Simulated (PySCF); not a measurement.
# Bonding in `C#CC[S@@](=O)[O-]`

Species: C3H3O2S (charge -1).
Numbering: `[CH:1]#[C:2][CH2:3][S@@:4](=[O:5])[O-:6]` (hydrogens: H7 on C1; H8, H9 on C3)

Structure used (PBE0-D3(BJ)/def2-SVP), in Å, numbered top down from 1:
```xyz
9
C3H3O2S angstrom
C     -2.2954    0.2278   -0.0895
C     -1.1281   -0.1202   -0.1504
C      0.2541   -0.4844   -0.1343
S      1.4250    0.6679    0.9920
O      2.7092   -0.0841    0.7526
O      1.3320    1.9664    0.2429
H     -3.3127    0.5603   -0.0327
H      0.7703   -0.3247   -1.0922
H      0.4342   -1.5065    0.2296
```

Bond orders from the PBE0/pcSseg-1 density (PySCF). One conformer (not necessarily the lowest) at the PBE0-D3(BJ)/def2-SVP geometry, without solvent, vibrations or thermal averaging. The pcSseg-1 basis has no diffuse functions, a weakness for an anion.

(1) Where do the orders between heavy atoms depart from those drawn in the SMILES?

(2) Give the Mayer order of every bond, beside its length.

## Answers

(1) The largest departure is 0.553, at S4–O6 (drawn single, 1.553). Drawn single, order above 1.12: S4–O6 (1.553). Drawn single, order below 0.88: C3–S4 (0.673). Drawn double or triple, more than 0.30 short of the drawn order: C1–C2 (2.498) and S4–O5 (1.513). The SMILES, with its formal charges, is one Lewis structure only.

(2) 
```
 bond  drawn as  length (Å)  Mayer order
C1–C2    triple       1.220        2.498
C2–C3    single       1.429        1.098
C3–S4    single       1.992        0.673
S4–O5    double       1.507        1.513
S4–O6    single       1.502        1.553
C1–H7    single       1.072        1.123
C3–H8    single       1.100        0.915
C3–H9    single       1.100        0.929
```

Bonds between the same two heavy elements. C–C: lowest C2–C3 (1.098, 1.429 Å), highest C1–C2 (2.498, 1.220 Å). O–S: lowest S4–O5 (1.513, 1.507 Å), highest S4–O6 (1.553, 1.502 Å).

Question: Sum the orders of all bonds at each heavy atom with more than one neighbour and set the sums beside the valence in the SMILES.

Answer: C1 3.621 (drawn 4), C2 3.596 (drawn 4), C3 3.615 (drawn 4), S4 3.739 (drawn 4). Orders between atoms that aren't bonded are not in these sums.

For a closed shell the Mayer order of atoms A and B is Σ (PS)μν (PS)νμ over the basis functions μ on A and ν on B, with P the density and S the overlap matrix.

Timing: the PBE0/pcSseg-1 NMR shielding run behind this (9 atoms in its input) needed 8.5 s (wall time) on one thread (processor not recorded).
